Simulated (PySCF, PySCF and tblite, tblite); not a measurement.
# C3H5Cl: conformers and averaged spectra, part 3 of 3

PySCF and tblite. Atoms count from 0.

## Step 21: Single-point energy, conformer 1: PBE0/def2-TZVP in acetone

Job settings and geometry (Å):

```
{"job": {"xc": "PBE0", "basis": "def2-TZVP", "solvent": "acetone", "kind": "sp"}, "charge": 0, "multiplicity": 1}
C      1.403127    -0.239538    -0.155746
C      0.291199     0.478801    -0.000192
C     -1.081153    -0.093996    -0.045489
Cl    -1.956019     0.196988     1.497752
H      2.390779     0.227847    -0.133100
H      1.367332    -1.322249    -0.312201
H      0.352791     1.559803     0.167633
H     -1.689961     0.377238    -0.830204
H     -1.064533    -1.178899    -0.213630
```

Output:

```text
coarse grid: 7984 points
cycle   1  E = -577.2510330847  dE =  2.448e-01  |g| = 2.816e-01  |ddm| = 2.115e+00
cycle   2  E = -577.2538067446  dE = -2.774e-03  |g| = 2.720e-01  |ddm| = 4.411e-01
cycle   3  E = -577.2715912189  dE = -1.778e-02  |g| = 4.352e-02  |ddm| = 2.001e-01
cycle   4  E = -577.2718777045  dE = -2.865e-04  |g| = 2.803e-02  |ddm| = 4.401e-02
cycle   5  E = -577.2720676566  dE = -1.900e-04  |g| = 4.893e-03  |ddm| = 1.788e-02
cycle   6  E = -577.2720729906  dE = -5.334e-06  |g| = 1.421e-03  |ddm| = 4.396e-03
final grid: 72232 points
cycle   7  E = -577.2655618650  dE = -3.606e-05  |g| = 5.917e-03  |ddm| = 4.109e-02
cycle   8  E = -577.2655599768  dE =  1.888e-06  |g| = 6.296e-03  |ddm| = 8.251e-03
cycle   9  E = -577.2655700129  dE = -1.004e-05  |g| = 1.130e-03  |ddm| = 4.344e-03
cycle  10  E = -577.2655702899  dE = -2.770e-07  |g| = 2.622e-04  |ddm| = 7.948e-04
cycle  11  E = -577.2655703062  dE = -1.629e-08  |g| = 7.074e-05  |ddm| = 1.958e-04
cycle  12  E = -577.2655703073  dE = -1.083e-09  |g| = 1.618e-05  |ddm| = 6.790e-05
cycle  13  E = -577.2655703073  dE = -5.639e-11  |g| = 3.973e-06  |ddm| = 1.340e-05
converged SCF energy = -577.2655703073
```

Run time: 4.3 s. Hardware: 1 thread of Arm Neoverse V1, shared host; peak memory 0.64 GiB.

In short: HOMO -7.79 eV, LUMO -0.34 eV; dipole 2.52 D.

## Step 22: Shieldings, conformer 2: PBE0/pcSseg-1 in acetone

Job settings and geometry (Å):

```
{"job": {"xc": "PBE0", "basis": "pcSseg-1", "solvent": "acetone", "kind": "nmr", "pop": false}, "charge": 0, "multiplicity": 1}
C      1.339051    -0.414881    -0.102706
C      0.357314     0.415760     0.239760
C     -1.109506     0.190069     0.073966
Cl    -1.542501    -1.376551    -0.655992
H      2.384622    -0.146803     0.064064
H      1.122615    -1.384426    -0.558331
H      0.597581     1.384571     0.696086
H     -1.619274     0.242049     1.048763
H     -1.549417     0.973688    -0.563236
```

Output:

```text
coarse grid: 7984 points
cycle   1  E = -577.1283245641  dE =  2.734e-01  |g| = 2.804e-01  |ddm| = 2.574e+00
cycle   2  E = -577.1281064063  dE =  2.182e-04  |g| = 2.953e-01  |ddm| = 4.956e-01
cycle   3  E = -577.1495016310  dE = -2.140e-02  |g| = 5.103e-02  |ddm| = 2.499e-01
cycle   4  E = -577.1500339122  dE = -5.323e-04  |g| = 2.398e-02  |ddm| = 5.257e-02
cycle   5  E = -577.1501743181  dE = -1.404e-04  |g| = 4.264e-03  |ddm| = 1.847e-02
cycle   6  E = -577.1501783722  dE = -4.054e-06  |g| = 1.144e-03  |ddm| = 4.201e-03
final grid: 72232 points
cycle   7  E = -577.1734337050  dE = -1.879e-05  |g| = 5.340e-03  |ddm| = 1.536e-02
cycle   8  E = -577.1734330571  dE =  6.479e-07  |g| = 5.313e-03  |ddm| = 8.077e-03
cycle   9  E = -577.1734402919  dE = -7.235e-06  |g| = 9.091e-04  |ddm| = 4.453e-03
cycle  10  E = -577.1734404638  dE = -1.719e-07  |g| = 2.491e-04  |ddm| = 8.275e-04
cycle  11  E = -577.1734404792  dE = -1.545e-08  |g| = 3.563e-05  |ddm| = 1.862e-04
cycle  12  E = -577.1734404795  dE = -2.678e-10  |g| = 1.327e-05  |ddm| = 4.292e-05
converged SCF energy = -577.1734404795

GIAO shielding tensors (ppm)
atom      isotropic    diamagn.    paramagn.     s11        s22        s33       span
  0 C       62.944     254.603    -191.659    -53.380     69.133    173.078    226.459
  1 C       41.381     255.968    -214.587    -78.274     50.555    151.862    230.136
  2 C      132.238     246.133    -113.895    105.058    130.736    160.920     55.861
  3 Cl     921.357    1146.985    -225.628    826.129    864.429   1073.513    247.383
  4 H       25.542      28.899      -3.358     23.178     24.674     28.773      5.595
  5 H       25.387      30.208      -4.820     22.326     23.428     30.408      8.082
  6 H       24.890      30.200      -5.310     22.916     25.065     26.691      3.775
  7 H       26.905      27.732      -0.827     20.919     25.989     33.807     12.888
  8 H       26.895      27.769      -0.874     20.922     25.973     33.789     12.867
```

Run time: 4.3 s. Hardware: 1 thread of Arm Neoverse V1, shared host; peak memory 0.48 GiB.

In short: HOMO -7.69 eV, LUMO 0.25 eV; dipole 2.56 D.

## Step 23: Single-point energy, conformer 2: PBE0/def2-TZVP in acetone

Changed since step 22:

```diff
@@ -1,2 +1,2 @@
-{"job": {"xc": "PBE0", "basis": "pcSseg-1", "solvent": "acetone", "kind": "nmr", "pop": false}, "charge": 0, "multiplicity": 1}
+{"job": {"xc": "PBE0", "basis": "def2-TZVP", "solvent": "acetone", "kind": "sp"}, "charge": 0, "multiplicity": 1}
 C      1.339051    -0.414881    -0.102706
```

Output:

```text
coarse grid: 7984 points
cycle   1  E = -577.2478218871  dE =  2.647e-01  |g| = 2.969e-01  |ddm| = 2.127e+00
cycle   2  E = -577.2475221221  dE =  2.998e-04  |g| = 3.071e-01  |ddm| = 4.867e-01
cycle   3  E = -577.2707103735  dE = -2.319e-02  |g| = 5.065e-02  |ddm| = 2.248e-01
cycle   4  E = -577.2711402101  dE = -4.298e-04  |g| = 2.992e-02  |ddm| = 4.763e-02
cycle   5  E = -577.2713587398  dE = -2.185e-04  |g| = 4.384e-03  |ddm| = 1.840e-02
cycle   6  E = -577.2713630307  dE = -4.291e-06  |g| = 1.263e-03  |ddm| = 4.344e-03
final grid: 72232 points
cycle   7  E = -577.2644802912  dE = -3.165e-05  |g| = 5.588e-03  |ddm| = 3.527e-02
cycle   8  E = -577.2644791923  dE =  1.099e-06  |g| = 5.710e-03  |ddm| = 7.378e-03
cycle   9  E = -577.2644874624  dE = -8.270e-06  |g| = 9.325e-04  |ddm| = 3.885e-03
cycle  10  E = -577.2644876437  dE = -1.813e-07  |g| = 2.543e-04  |ddm| = 7.057e-04
cycle  11  E = -577.2644876592  dE = -1.549e-08  |g| = 5.953e-05  |ddm| = 1.734e-04
cycle  12  E = -577.2644876600  dE = -7.792e-10  |g| = 1.437e-05  |ddm| = 5.478e-05
converged SCF energy = -577.2644876600
```

Run time: 4 s. Hardware: 1 thread of Arm Neoverse V1, shared host; peak memory 0.64 GiB.

In short: HOMO -7.64 eV, LUMO 0.19 eV; dipole 2.50 D.

## Step 24: Boltzmann average: properties at PBE0/pcSseg-1 in acetone

Job settings and geometry (Å):

```
{"job": {"study": "conf", "smiles": "C=CCCl", "search": {"seed": 9361, "n_embed": 90, "ff_keep": 14, "window": 4.0, "nmax": 5, "temps": [250, 273.15, 298.15, 323.15, 373.15], "t_ref": 298.15, "order": 0.001, "geom": true}, "level": {"nmr": {"xc": "PBE0", "basis": "pcSseg-1", "solvent": "acetone"}, "sp": {"xc": "PBE0", "basis": "def2-TZVP", "solvent": "acetone"}}, "kind": "conf"}, "charge": 0, "multiplicity": 1}
C      1.403127    -0.239538    -0.155746
C      0.291199     0.478801    -0.000192
C     -1.081153    -0.093996    -0.045489
Cl    -1.956019     0.196988     1.497752
H      2.390779     0.227847    -0.133100
H      1.367332    -1.322249    -0.312201
H      0.352791     1.559803     0.167633
H     -1.689961     0.377238    -0.830204
H     -1.064533    -1.178899    -0.213630
```

Output:

```text
conformer  sym    E(xTB)   E(DFT)   G(298.15 K)  weight  dipole/D
    1     C1      0.000    0.000    0.000   0.7935    2.521
    2     Cs      0.732    0.566    0.797   0.2065    2.500

mean shielding (ppm) by class
class atoms           250 K   273.15 K   298.15 K   323.15 K   373.15 K
  0 C  0             57.441     57.518     57.592     57.657     57.767
  1 C  1             40.396      40.41     40.423     40.435     40.454
  2 C  2            132.287    132.287    132.286    132.285    132.284
  3 Cl 3            864.899    865.689    866.444    867.111    868.242
  4 H  4             25.581      25.58     25.579     25.579     25.578
  5 H  5              25.46     25.459     25.458     25.457     25.456
  6 H  6              25.03     25.028     25.026     25.024     25.021
  7 H  7,8           27.062      27.06     27.058     27.056     27.052
```

Wall time 17 s (1 thread of Arm Neoverse V1, shared host). This counts the runs that the step sums up.

Against the first level, at 298 K (shieldings, ppm; largest changes first):

| atoms | PBE0/pcSseg-1 | PBE0/pcSseg-1 in acetone | change |
| --- | --- | --- | --- |
| Cl3 | 848 | 866 | +18 |
| C0 | 58.8 | 57.6 | -1.2 |
| C1 | 41.2 | 40.4 | -0.8 |
| C2 | 133.0 | 132.3 | -0.8 |
| H7, H8 | 27.36 | 27.06 | -0.30 |
| H4 | 25.78 | 25.58 | -0.20 |
| H6 | 25.21 | 25.03 | -0.19 |
| H5 | 25.62 | 25.46 | -0.16 |

Weights: from PBE0/def2-TZVP energies 1: 74 %, 2: 26 %; from PBE0/def2-TZVP in acetone energies 1: 79 %, 2: 21 % (with a dispersion term where the level has one and the same thermal terms, so they don't follow from the SCF energies alone). Times: 18 s and 17 s.

## Step 25: Shieldings, conformer 1: PBE0/pcSseg-1 in water

Job settings and geometry (Å):

```
{"job": {"xc": "PBE0", "basis": "pcSseg-1", "solvent": "water", "kind": "nmr", "pop": false}, "charge": 0, "multiplicity": 1}
C      1.403127    -0.239538    -0.155746
C      0.291199     0.478801    -0.000192
C     -1.081153    -0.093996    -0.045489
Cl    -1.956019     0.196988     1.497752
H      2.390779     0.227847    -0.133100
H      1.367332    -1.322249    -0.312201
H      0.352791     1.559803     0.167633
H     -1.689961     0.377238    -0.830204
H     -1.064533    -1.178899    -0.213630
```

Output:

```text
coarse grid: 7984 points
cycle   1  E = -577.1321119753  dE =  2.532e-01  |g| = 2.652e-01  |ddm| = 2.540e+00
cycle   2  E = -577.1347640356  dE = -2.652e-03  |g| = 2.605e-01  |ddm| = 4.725e-01
cycle   3  E = -577.1510332088  dE = -1.627e-02  |g| = 4.369e-02  |ddm| = 2.210e-01
cycle   4  E = -577.1513982376  dE = -3.650e-04  |g| = 2.299e-02  |ddm| = 4.730e-02
cycle   5  E = -577.1515254972  dE = -1.273e-04  |g| = 4.755e-03  |ddm| = 1.753e-02
cycle   6  E = -577.1515306137  dE = -5.117e-06  |g| = 1.163e-03  |ddm| = 4.320e-03
final grid: 72232 points
cycle   7  E = -577.1748161505  dE = -2.059e-05  |g| = 5.700e-03  |ddm| = 1.545e-02
cycle   8  E = -577.1748145742  dE =  1.576e-06  |g| = 6.001e-03  |ddm| = 8.811e-03
cycle   9  E = -577.1748238295  dE = -9.255e-06  |g| = 1.078e-03  |ddm| = 4.925e-03
cycle  10  E = -577.1748240794  dE = -2.499e-07  |g| = 2.546e-04  |ddm| = 9.000e-04
cycle  11  E = -577.1748240952  dE = -1.577e-08  |g| = 4.759e-05  |ddm| = 2.002e-04
cycle  12  E = -577.1748240957  dE = -4.871e-10  |g| = 1.442e-05  |ddm| = 5.415e-05
converged SCF energy = -577.1748240957

GIAO shielding tensors (ppm)
atom      isotropic    diamagn.    paramagn.     s11        s22        s33       span
  0 C       56.078     254.603    -198.525    -57.238     67.897    157.574    214.812
  1 C       40.169     255.734    -215.565    -82.499     50.816    152.189    234.688
  2 C      132.250     246.062    -113.812    106.617    133.867    156.266     49.648
  3 Cl     853.463    1146.128    -292.665    674.044    791.230   1095.114    421.070
  4 H       25.575      28.893      -3.317     22.901     24.695     29.130      6.229
  5 H       25.458      30.097      -4.639     22.036     24.950     29.390      7.354
  6 H       25.054      30.311      -5.258     22.563     24.436     28.162      5.599
  7 H       26.897      27.921      -1.024     21.686     26.064     32.942     11.256
  8 H       27.259      28.920      -1.660     22.309     26.339     33.130     10.821
```

Wall time 4.3 s (1 thread of Arm Neoverse V1, shared host); peak memory 0.48 GiB.

In short: HOMO -7.84 eV, LUMO -0.31 eV; dipole 2.68 D.

## Step 26: Single-point energy, conformer 1: PBE0/def2-TZVP in water

Changed since step 25:

```diff
@@ -1,2 +1,2 @@
-{"job": {"xc": "PBE0", "basis": "pcSseg-1", "solvent": "water", "kind": "nmr", "pop": false}, "charge": 0, "multiplicity": 1}
+{"job": {"xc": "PBE0", "basis": "def2-TZVP", "solvent": "water", "kind": "sp"}, "charge": 0, "multiplicity": 1}
 C      1.403127    -0.239538    -0.155746
```

Output:

```text
coarse grid: 7984 points
cycle   1  E = -577.2514527460  dE =  2.444e-01  |g| = 2.812e-01  |ddm| = 2.115e+00
cycle   2  E = -577.2542854545  dE = -2.833e-03  |g| = 2.710e-01  |ddm| = 4.410e-01
cycle   3  E = -577.2719351280  dE = -1.765e-02  |g| = 4.320e-02  |ddm| = 1.985e-01
cycle   4  E = -577.2722183000  dE = -2.832e-04  |g| = 2.777e-02  |ddm| = 4.374e-02
cycle   5  E = -577.2724045477  dE = -1.862e-04  |g| = 4.834e-03  |ddm| = 1.771e-02
cycle   6  E = -577.2724097501  dE = -5.202e-06  |g| = 1.416e-03  |ddm| = 4.386e-03
final grid: 72232 points
cycle   7  E = -577.2658961961  dE = -3.607e-05  |g| = 5.915e-03  |ddm| = 4.111e-02
cycle   8  E = -577.2658943762  dE =  1.820e-06  |g| = 6.274e-03  |ddm| = 8.221e-03
cycle   9  E = -577.2659043502  dE = -9.974e-06  |g| = 1.115e-03  |ddm| = 4.316e-03
cycle  10  E = -577.2659046191  dE = -2.688e-07  |g| = 2.603e-04  |ddm| = 7.853e-04
cycle  11  E = -577.2659046351  dE = -1.604e-08  |g| = 7.031e-05  |ddm| = 1.941e-04
cycle  12  E = -577.2659046362  dE = -1.067e-09  |g| = 1.596e-05  |ddm| = 6.741e-05
cycle  13  E = -577.2659046362  dE = -5.525e-11  |g| = 3.933e-06  |ddm| = 1.333e-05
converged SCF energy = -577.2659046362
```

Run time: 4.3 s. Hardware: 1 thread of Arm Neoverse V1, shared host; peak memory 0.67 GiB.

This run: HOMO -7.79 eV, LUMO -0.34 eV; dipole 2.56 D.

## Step 27: Shieldings, conformer 2: PBE0/pcSseg-1 in water

Job settings and geometry (Å):

```
{"job": {"xc": "PBE0", "basis": "pcSseg-1", "solvent": "water", "kind": "nmr", "pop": false}, "charge": 0, "multiplicity": 1}
C      1.339051    -0.414881    -0.102706
C      0.357314     0.415760     0.239760
C     -1.109506     0.190069     0.073966
Cl    -1.542501    -1.376551    -0.655992
H      2.384622    -0.146803     0.064064
H      1.122615    -1.384426    -0.558331
H      0.597581     1.384571     0.696086
H     -1.619274     0.242049     1.048763
H     -1.549417     0.973688    -0.563236
```

Output:

```text
coarse grid: 7984 points
cycle   1  E = -577.1287763916  dE =  2.730e-01  |g| = 2.798e-01  |ddm| = 2.574e+00
cycle   2  E = -577.1287385929  dE =  3.780e-05  |g| = 2.934e-01  |ddm| = 4.912e-01
cycle   3  E = -577.1498430656  dE = -2.110e-02  |g| = 5.026e-02  |ddm| = 2.466e-01
cycle   4  E = -577.1503570853  dE = -5.140e-04  |g| = 2.378e-02  |ddm| = 5.174e-02
cycle   5  E = -577.1504951772  dE = -1.381e-04  |g| = 4.236e-03  |ddm| = 1.826e-02
cycle   6  E = -577.1504991743  dE = -3.997e-06  |g| = 1.136e-03  |ddm| = 4.166e-03
final grid: 72232 points
cycle   7  E = -577.1737529151  dE = -1.881e-05  |g| = 5.338e-03  |ddm| = 1.536e-02
cycle   8  E = -577.1737523098  dE =  6.054e-07  |g| = 5.296e-03  |ddm| = 8.054e-03
cycle   9  E = -577.1737595043  dE = -7.195e-06  |g| = 8.977e-04  |ddm| = 4.422e-03
cycle  10  E = -577.1737596713  dE = -1.669e-07  |g| = 2.464e-04  |ddm| = 8.134e-04
cycle  11  E = -577.1737596864  dE = -1.509e-08  |g| = 3.538e-05  |ddm| = 1.831e-04
cycle  12  E = -577.1737596866  dE = -2.640e-10  |g| = 1.312e-05  |ddm| = 4.242e-05
converged SCF energy = -577.1737596866

GIAO shielding tensors (ppm)
atom      isotropic    diamagn.    paramagn.     s11        s22        s33       span
  0 C       63.152     254.653    -191.501    -53.076     69.411    173.121    226.197
  1 C       41.129     255.948    -214.818    -78.655     50.079    151.964    230.620
  2 C      132.165     246.162    -113.997    104.885    130.674    160.936     56.052
  3 Cl     922.459    1147.006    -224.548    827.562    866.009   1073.805    246.243
  4 H       25.538      28.896      -3.359     23.183     24.658     28.772      5.589
  5 H       25.400      30.226      -4.826     22.342     23.444     30.413      8.071
  6 H       24.863      30.173      -5.310     22.885     25.041     26.661      3.776
  7 H       26.883      27.707      -0.825     20.895     25.960     33.793     12.899
  8 H       26.872      27.745      -0.872     20.897     25.944     33.775     12.877
```

It took 4.3 s on 1 thread of Arm Neoverse V1, shared host; peak memory 0.48 GiB.

In short: HOMO -7.68 eV, LUMO 0.25 eV; dipole 2.61 D.

## Step 28: Single-point energy, conformer 2: PBE0/def2-TZVP in water

Changed since step 27:

```diff
@@ -1,2 +1,2 @@
-{"job": {"xc": "PBE0", "basis": "pcSseg-1", "solvent": "water", "kind": "nmr", "pop": false}, "charge": 0, "multiplicity": 1}
+{"job": {"xc": "PBE0", "basis": "def2-TZVP", "solvent": "water", "kind": "sp"}, "charge": 0, "multiplicity": 1}
 C      1.339051    -0.414881    -0.102706
```

Output:

```text
coarse grid: 7984 points
cycle   1  E = -577.2482833766  dE =  2.642e-01  |g| = 2.963e-01  |ddm| = 2.127e+00
cycle   2  E = -577.2481745225  dE =  1.089e-04  |g| = 3.052e-01  |ddm| = 4.840e-01
cycle   3  E = -577.2710576498  dE = -2.288e-02  |g| = 4.988e-02  |ddm| = 2.221e-01
cycle   4  E = -577.2714724265  dE = -4.148e-04  |g| = 2.957e-02  |ddm| = 4.703e-02
cycle   5  E = -577.2716857751  dE = -2.133e-04  |g| = 4.352e-03  |ddm| = 1.822e-02
cycle   6  E = -577.2716899975  dE = -4.222e-06  |g| = 1.258e-03  |ddm| = 4.326e-03
final grid: 72232 points
cycle   7  E = -577.2648056233  dE = -3.167e-05  |g| = 5.583e-03  |ddm| = 3.525e-02
cycle   8  E = -577.2648045761  dE =  1.047e-06  |g| = 5.688e-03  |ddm| = 7.358e-03
cycle   9  E = -577.2648127844  dE = -8.208e-06  |g| = 9.216e-04  |ddm| = 3.864e-03
cycle  10  E = -577.2648129610  dE = -1.766e-07  |g| = 2.513e-04  |ddm| = 6.963e-04
cycle  11  E = -577.2648129761  dE = -1.510e-08  |g| = 5.910e-05  |ddm| = 1.711e-04
cycle  12  E = -577.2648129769  dE = -7.681e-10  |g| = 1.410e-05  |ddm| = 5.451e-05
converged SCF energy = -577.2648129769
```

It took 4 s on 1 thread of Arm Neoverse V1, shared host; peak memory 0.64 GiB.

Key values: HOMO -7.64 eV, LUMO 0.19 eV; dipole 2.55 D.

## Step 29: Boltzmann average: properties at PBE0/pcSseg-1 in water

Job settings and geometry (Å):

```
{"job": {"study": "conf", "smiles": "C=CCCl", "search": {"seed": 9361, "n_embed": 90, "ff_keep": 14, "window": 4.0, "nmax": 5, "temps": [250, 273.15, 298.15, 323.15, 373.15], "t_ref": 298.15, "order": 0.001, "geom": true}, "level": {"nmr": {"xc": "PBE0", "basis": "pcSseg-1", "solvent": "water"}, "sp": {"xc": "PBE0", "basis": "def2-TZVP", "solvent": "water"}}, "kind": "conf"}, "charge": 0, "multiplicity": 1}
C      1.403127    -0.239538    -0.155746
C      0.291199     0.478801    -0.000192
C     -1.081153    -0.093996    -0.045489
Cl    -1.956019     0.196988     1.497752
H      2.390779     0.227847    -0.133100
H      1.367332    -1.322249    -0.312201
H      0.352791     1.559803     0.167633
H     -1.689961     0.377238    -0.830204
H     -1.064533    -1.178899    -0.213630
```

Output:

```text
conformer  sym    E(xTB)   E(DFT)   G(298.15 K)  weight  dipole/D
    1     C1      0.000    0.000    0.000   0.7950    2.559
    2     Cs      0.732    0.571    0.803   0.2050    2.546

mean shielding (ppm) by class
class atoms           250 K   273.15 K   298.15 K   323.15 K   373.15 K
  0 C  0             57.369      57.45     57.528     57.597     57.713
  1 C  1             40.344     40.355     40.366     40.375     40.391
  2 C  2            132.234    132.233    132.232    132.232     132.23
  3 Cl 3            866.055    866.849    867.606    868.276    869.412
  4 H  4             25.568     25.568     25.568     25.567     25.567
  5 H  5             25.448     25.447     25.446     25.446     25.445
  6 H  6             25.019     25.017     25.015     25.013      25.01
  7 H  7,8           27.042     27.039     27.037     27.035     27.032
```

Run time: 17 s. Hardware: 1 thread of Arm Neoverse V1, shared host. This counts the runs that the step sums up.

Against the first level, at 298 K (shieldings, ppm; largest changes first):

| atoms | PBE0/pcSseg-1 | PBE0/pcSseg-1 in water | change |
| --- | --- | --- | --- |
| Cl3 | 848 | 868 | +19 |
| C0 | 58.8 | 57.5 | -1.2 |
| C1 | 41.2 | 40.4 | -0.8 |
| C2 | 133.0 | 132.2 | -0.8 |
| H7, H8 | 27.36 | 27.04 | -0.32 |
| H4 | 25.78 | 25.57 | -0.21 |
| H6 | 25.21 | 25.02 | -0.20 |
| H5 | 25.62 | 25.45 | -0.17 |

Weights: from PBE0/def2-TZVP energies 1: 74 %, 2: 26 %; from PBE0/def2-TZVP in water energies 1: 80 %, 2: 20 % (with a dispersion term where the level has one and the same thermal terms, so they don't follow from the SCF energies alone). Times: 18 s and 17 s.

## Step 30: Summary of results

What follows sums up all 3 parts.

| quantity | value |
| --- | --- |
| conformers | 2; the first in weight is no. 1 (C1), 74 % at 298 K |
| root-mean-square dipole | 1.91 D |
| averaged 13C shifts (PBE0/pcSseg-1) | 143.2, 125.6, 51.4 ppm |
| averaged 1H shifts (PBE0/pcSseg-1) | 6.05, 5.65, 5.49, 3.91 ppm |

Conformer 1 leads with 74 % at 298 K, and its share goes from 75 % at 250 K to 72 % at 373 K. Among conformers over 5 %, H5 differs by 0.49 ppm, while the average moves by 0.02 ppm from 250 to 373 K. Going from PBE0/pcSseg-1 to PBE0/pcSseg-1 in cyclohexane moves Cl3 most, by 7 ppm of raw shielding; the energies behind both averages, dispersion terms included where typed, rank the same conformer first. Between PBE0/pcSseg-1 and PBE0/pcSseg-1 in chloroform, Cl3 changes most, by 14 ppm of raw shielding; the energies behind both averages, dispersion terms included where typed, rank the same conformer first. Going from PBE0/pcSseg-1 to PBE0/pcSseg-1 in acetone moves Cl3 most, by 18 ppm of raw shielding; the energies behind both averages, dispersion terms included where typed, rank the same conformer first. Going from PBE0/pcSseg-1 to PBE0/pcSseg-1 in water moves Cl3 most, by 19 ppm of raw shielding; the energies behind both averages, dispersion terms included where typed, rank the same conformer first.
